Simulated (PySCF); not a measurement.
B3LYP has the VWN-RPA correlation part, as in Gaussian. 

C4H6, SMILES `C=C=CC` (charge 0, multiplicity 1)

The numbers are results of B3LYP-D3(BJ)/def2-TZVP (PySCF 2.14.0), not measurements.

The HOMO is -7.01 eV and the dipole moment is 0.45 D. The HOMO–LUMO gap is 7.12 eV, the LUMO is 0.11 eV and the total energy is -156.0504 Ha. The cost comes out as about 40 core-seconds (a rough figure).

Bonds (Å): C1–C2 1.302, C1–H5 1.085, C1–H6 1.085, C2–C3 1.302, C3–C4 1.505, C3–H7 1.088, C4–H8 1.093, C4–H9 1.089, C4–H10 1.093. Bond angles (°): C2–C1–H5 121.5, C2–C1–H6 121.5, H5–C1–H6 117.1, C1–C2–C3 179.6, C2–C3–C4 124.9, C2–C3–H7 118.1, C4–C3–H7 117.0, C3–C4–H8 110.7, C3–C4–H9 111.1, C3–C4–H10 110.7, H8–C4–H9 108.5, H8–C4–H10 107.1, H9–C4–H10 108.5.
Charge 0, spin multiplicity 1.
